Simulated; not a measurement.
Reactions of C3H5N (`NC1=CC1`).

Computed with an electronic-structure code on PBE0-D4/def2-TZVP structures; ΔE is electronic, products minus reactants. CCSD(T)/CBS is the MP2 limit (def2-TZVPP, def2-QZVPP) plus CCSD(T) − MP2 in def2-TZVPP, frozen cores. This one scheme is used for every species, atoms too. Functionals use def2-TZVPP. B3LYP here is the variant with VWN-RPA as its local correlation; programs differ in this. No spin–orbit coupling; open shells (•) take unrestricted orbitals. Spin–orbit coupling would lower the free atoms: a little for C. Each species was taken in one conformer, which may not be the lowest.

```csv
reaction,CCSD(T)/CBS(def2) (kJ/mol)
`NC1=CC1` → `C=CC=N`,-127
`NC1=CC1` → `CC1=CN1`,82
`NC1=CC1` → `CC1C=N1`,?
`NC1=CC1` + H₂ → `C1=CC1` + NH₃,-58
`NC1=CC1` → 3 C• + 5 H• + N•,3575
`NC1=CC1` → `C1=CNC1`,?
`NC1=CC1` → `NC1C=C1`,18
`NC1=CC1` → `C=C=CN`,-65
`NC1=CC1` + CH₃OH → `COC1=CC1` + NH₃,?
`NC1=CC1` → `[C-]#[N+]CC`,-131
```

**Question.** Fill in the missing values. (Best estimate.)

**Answer.** Computed: `NC1=CC1` → `CC1C=N1`: -38.7 kJ/mol; `NC1=CC1` → `C1=CNC1`: -50.9 kJ/mol; `NC1=CC1` + CH₃OH → `COC1=CC1` + NH₃: +9.9 kJ/mol.

Largest T1 diagnostic: 0.012, for `[C-]#[N+]CC`.

Wall times of runs on species here (2 to 11 atoms): PBE0-D4/def2-TZVPP single point (13 runs), 0.05 to 11 s each; PBE0-D4/def2-TZVP vibrational analysis (12 runs), 0.15 s to 4.6 min each. They ran on 2 to 4 threads of various AMD EPYC, Arm Neoverse and Intel Xeon processors (where recorded). Some hosts were shared, so the times are rough. The program was a development build.
